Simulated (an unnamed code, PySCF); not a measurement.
Species: C3H4N, net charge 0, doublet state. It need not be the lowest isomer of its formula. SMILES: [C-]#[N+][CH]C
Geometry: optimised at B3LYP-D3(BJ)/def2-TZVP (unnamed code).


Quantity: enthalpy of formation at 298 K (from the atomisation energy, B3LYP-D3(BJ)/def2-TZVP harmonic zero-point and thermal terms from PySCF, and the atoms' enthalpies of formation in the G2/97 table; no spin-orbit terms, and no core term in the frozen-core levels), in kcal/mol. Correlated levels leave the core frozen unless marked. Open shells are spin-unrestricted. No spin-orbit coupling. Non-relativistic. The coupled-cluster limit lacks core correlation, which all-electron functionals hold. Basis-set limits of correlation are two-point, X^-3; Hartree-Fock from the larger set. The bracket is a focal-point correction in the basis named.

```json
[
 {"level": "PBE0-D4/def2-TZVP", "program": "unnamed code + dftd4", "enthalpy of formation at 298 K (kcal/mol)": "65.6", "minus last row": "-14.2"},
 {"level": "PBE0-D4/def2-TZVPD", "program": "unnamed code + dftd4", "enthalpy of formation at 298 K (kcal/mol)": "65.5", "minus last row": "-14.3"},
 {"level": "r2SCAN0-D4/def2-TZVPD", "program": "unnamed code + dftd4", "enthalpy of formation at 298 K (kcal/mol)": "86.9", "minus last row": "7.1"},
 {"level": "wB97X-V/def2-TZVPD", "program": "unnamed code", "enthalpy of formation at 298 K (kcal/mol)": "74.0", "minus last row": "-5.8"},
 {"level": "RPA@PBE/cc-pVTZ", "program": "unnamed code", "enthalpy of formation at 298 K (kcal/mol)": "133.7", "minus last row": "53.9"},
 {"level": "RI-MP2/aug-cc-pVTZ", "program": "unnamed code", "enthalpy of formation at 298 K (kcal/mol)": "85.4", "minus last row": "5.6"},
 {"level": "RI-MP2/cc-pVTZ", "program": "unnamed code", "enthalpy of formation at 298 K (kcal/mol)": "89.4", "minus last row": "9.6"},
 {"level": "RI-MP2/CBS(cc-pVTZ,cc-pVQZ)", "program": "unnamed code", "enthalpy of formation at 298 K (kcal/mol)": "67.8", "minus last row": "-12.0"},
 {"level": "SCS-MP2/aug-cc-pVDZ", "program": "unnamed code", "enthalpy of formation at 298 K (kcal/mol)": "131.0", "minus last row": "51.2"},
 {"level": "RI-MP2/CBS(aug-cc-pVTZ,aug-cc-pVQZ)+[CCSD(T)-MP2]/aug-cc-pVTZ", "program": "unnamed code", "enthalpy of formation at 298 K (kcal/mol)": "79.8", "minus last row": "0.0"}
]
```
